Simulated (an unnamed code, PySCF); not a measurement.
Molecule: C5H7 (charge 0, doublet). It need not be the lowest isomer of its formula. 
Geometry from a B3LYP-D3(BJ)/def2-TZVP (unnamed code) optimisation:
```
C
H 1 1.0848
C 1 1.4123 2 117.11
C 3 1.3612 1 127.37 2 -180.00
H 4 1.0808 3 120.78 1 180.00
H 4 1.0818 5 116.76 3 -180.00
H 3 1.0857 4 117.07 5 0.00
C 1 1.4140 2 116.74 3 180.00
C 8 1.3543 1 124.18 2 0.00
H 9 1.0810 8 121.59 1 180.00
H 9 1.0835 10 117.20 8 -180.00
H 8 1.0853 9 118.00 10 0.00
```
Charge 0, spin multiplicity 2.
Markedly spin-contaminated UHF reference, which strains HF, MP2 and, less, CCSD(T): [CH2]/C=C\C=C.

Wanted: enthalpy of formation at 298 K (from the atomisation energy, B3LYP-D3(BJ)/def2-TZVP harmonic zero-point and thermal terms from PySCF, and the atoms' enthalpies of formation in the G2/97 table; no spin-orbit terms, and no core term in the frozen-core levels), in kcal/mol. Cores are frozen in the correlated levels unless marked. UHF or UKS for open shells. No spin-orbit coupling. Non-relativistic. The coupled-cluster limit lacks core correlation, which all-electron functionals hold. Basis-set limits of correlation are two-point, X^-3; Hartree-Fock from the larger set. [CCSD(T)-MP2]/basis is that difference in the basis named.

| level | program | enthalpy of formation at 298 K (kcal/mol) |
|---|---|---|
| PBE-D3(BJ)/def2-TZVPD | unnamed code + dftd3 | 14.3 |
| revPBE-D4/def2-TZVPD | unnamed code + dftd4 | 42.9 |
| r2SCAN/def2-TZVPD | unnamed code | 42.7 |
| TPSSh-D4/def2-TZVPD | PySCF + dftd4 | 40.2 |
| r2SCANh-D4/def2-TZVPD | unnamed code + dftd4 | 47.7 |
| B2PLYP-D3(BJ)/def2-TZVPD | unnamed code + dftd3 | 59.7 |
| RI-MP2/CBS(cc-pVTZ,cc-pVQZ) | unnamed code | 50.3 |

Estimate the value at RI-MP2/CBS(cc-pVTZ,cc-pVQZ)+[CCSD(T)-MP2]/cc-pVTZ as computed with the unnamed code.

56.0 kcal/mol, so RI-MP2/CBS(cc-pVTZ,cc-pVQZ) differs from it by -5.7 kcal/mol.
